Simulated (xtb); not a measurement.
Cl₄Si, triplet, at the geometry of the source list (a higher spin typed on purpose: for a closed-shell molecule this is an excited state); GFN0-xTB run with xtb.

Here is a job for xtb.
```
$ xtb mol.xyz --gfn 0 --uhf 2 --hess --json

# file mol.xyz
5

Cl    -1.18100000    -1.20450000    -1.10200000
Si     0.00000000     0.00000000     0.00000000
Cl    -0.78700000     1.85430000     0.04460000
Cl     0.12880000    -0.72030000     1.87740000
Cl     1.83920000     0.07050000    -0.82000000
```

It wrote (shortened):

```
   ID    Z sym.   atoms
    1   17 Cl     1, 3-5
    2   14 Si     2

           -------------------------------------------------
          |                Calculation Setup                |
           -------------------------------------------------

           -------------------------------------------------
          |                 G F N 0 - x T B                 |
           -------------------------------------------------

          ...................................................
          :                      SETUP                      :
          :.................................................:
          :  # basis functions                  50          :
          :  # atomic orbitals                  45          :
          :  # shells                           15          :
          :  # electrons                        32          :
          :  electronic temp.          300.0000000     K    :
          :  accuracy                    1.0000000          :
          :  -> integral cutoff          0.2500000E+02      :
          :  -> integral neglect         0.1000000E-07      :
          ...................................................

         :::::::::::::::::::::::::::::::::::::::::::::::::::::
         ::                     SUMMARY                     ::
         :::::::::::::::::::::::::::::::::::::::::::::::::::::
         :: total energy             -18.850147252062 Eh    ::
         :: gradient norm              0.079038197987 Eh/a0 ::
         :: HOMO-LUMO gap              0.000045175630 eV    ::
         ::.................................................::
         :: H0 energy                -18.811508017798 Eh    ::
         :: repulsion energy           0.047451001426 Eh    ::
         :: electrostat energy        -0.083694404203 Eh    ::
         :: -> Gsolv                   0.000000000000 Eh    ::
         ::    -> Gsasa                0.000000000000 Eh    ::
         ::    -> Gshift               0.000000000000 Eh    ::
         :: dispersion energy         -0.002395831488 Eh    ::
         :: short-range corr.          0.000000000000 Eh    ::
         :: add. restraining           0.000000000000 Eh    ::
         :: total charge               0.000000000000 e     ::
         :::::::::::::::::::::::::::::::::::::::::::::::::::::

           -------------------------------------------------
          |                Numerical Hessian                |
[...]
       3    102.75    -1.01417 ( 94.69%)    -0.84306 (  5.31%)    -1.00508
   ------------------------------------------------------------------------

   temp. (K)  partition function   enthalpy   heat capacity  entropy
                                   cal/mol     cal/K/mol   cal/K/mol   J/K/mol
 298.15  VIB   19.7                 1569.768      7.165     11.098
         ROT  0.479E+05              888.752      2.981     24.396
         INT  0.944E+06             2458.520     10.146     35.494
         TR   0.214E+28             1481.254      4.968     41.279
         TOT                        3939.7740    15.1139    76.7732   321.2189

       T/K    H(0)-H(T)+PV         H(T)/Eh          T*S/Eh         G(T)/Eh
   ------------------------------------------------------------------------
    298.15    0.627843E-02    0.788386E-02    0.364774E-01   -0.285935E-01
   ------------------------------------------------------------------------

         :::::::::::::::::::::::::::::::::::::::::::::::::::::
         ::                  THERMODYNAMIC                  ::
         :::::::::::::::::::::::::::::::::::::::::::::::::::::
         :: total free energy         -18.878740791801 Eh   ::
         ::.................................................::
         :: total energy              -18.850147252062 Eh   ::
         :: zero point energy           0.001605433009 Eh   ::
         :: G(RRHO) w/o ZPVE           -0.030198972747 Eh   ::
         :: G(RRHO) contrib.           -0.028593539738 Eh   ::
         :::::::::::::::::::::::::::::::::::::::::::::::::::::
imag cut-off (cm-1) :    5.00
 found            5  significant imaginary frequencies
 writing imag mode distorted coords to xtbhess.xyz
 for further optimization.

           -------------------------------------------------
          | TOTAL ENERGY              -18.850147252062 Eh   |
          | TOTAL ENTHALPY            -18.842263389519 Eh   |
          | TOTAL FREE ENERGY         -18.878740791801 Eh   |
          | GRADIENT NORM               0.079038197987 Eh/α |
          | HOMO-LUMO GAP               0.000045175630 eV   |
           -------------------------------------------------
########################################################################
[WARNING] Runtime exception occurred
-1- hessian_numhess: Hessian on incompletely optimized geometry!
########################################################################

normal termination of xtb
```
